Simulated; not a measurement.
Spin states of hydrogen sulfide, started from a rough parent molecule geometry. Each multiplicity (1, 3) was relaxed separately from this start (or a copy with other small noise):

```xyz
3

S     -0.0343     0.6136    -0.0060
H     -0.9161    -0.3308     0.0124
H      0.9504    -0.2828    -0.0064
```

Charge 0. Energies are electronic, without zero-point terms. Runs at multiplicity 5 are not shown (unconverged, doubtful or too high), so this orders the listed states alone. The multiplicity alone is fixed; the spatial state is the one that the search reached.

Results with r2SCAN/def2-TZVP (unrestricted):

```
state    ΔE (kcal/mol)  <S²>  point group                                                    bonding  Hessian
-------  -------------  ----  -----------  ---------------------------------------------------------  -------
singlet            0.0  0.00          C2v                                                 same bonds  minimum
triplet           91.2  2.01           Cs  complex of HS + H (closest contact S···H 2.5 Å), [H].[SH]  minimum
```

- singlet: Bond lengths (Å): S1–H2 1.342, S1–H3 1.342; angles (°): H2–S1–H3 92.1.
- triplet: Distances (Å): S1–H2 1.346; closest contact between the pieces: S1···H3 2.46.

triplet: Which piece holds the spin is not read from the run.
